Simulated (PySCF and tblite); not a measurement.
The numbers below are computed, except where a source is named.
C6H8, numbered as in [CH:1]#[C:2]/[CH:3]=[CH:4]\[CH2:5][CH3:6].

Geometries PBE0-D3(BJ)/def2-SVP; weights from PBE0-D3(BJ)/pcSseg-1 (IEF-PCM, tetrahydrofuran) energies and GFN2-xTB thermal corrections, with symmetry numbers and mirror pairs. Conformers within 3 kcal/mol (GFN2-xTB free energy) were kept, 2 at most. (PySCF 2.14, tblite 0.8.)

An NOE distance is ⟨r⁻⁶⟩^(−1/6) over all pairs of like atoms and, for the average, over conformers.

Torsions listed: C3–C4–C5–C6. Of a mirror pair one member is shown.

```csv
conformer,shape,weight %
1,118°,99.3
2,0°,0.7
```

Problem. Which H–H contacts under 3.5 Å would NOEs report (pairs on one atom left out) at 298.15 K?

Solution. 
| pair | in 1 (Å) | in 2 (Å) | average (Å) |
| --- | --- | --- | --- |
| H3 ··· H4 | 2.38 | 2.31 | 2.38 |
| H5 ··· H6 | 2.63 | 2.62 | 2.63 |
| H4 ··· H5 | 2.73 | 2.45 | 2.73 |
| H4 ··· H6 | 3.04 | 4.01 | 3.05 |

Longer pairs under the limit may be missing.

Run time: the calculation behind this (14 atoms in its input) needed 71 s of wall time on one thread of Arm Neoverse V2. The host was shared, so the time is rough.
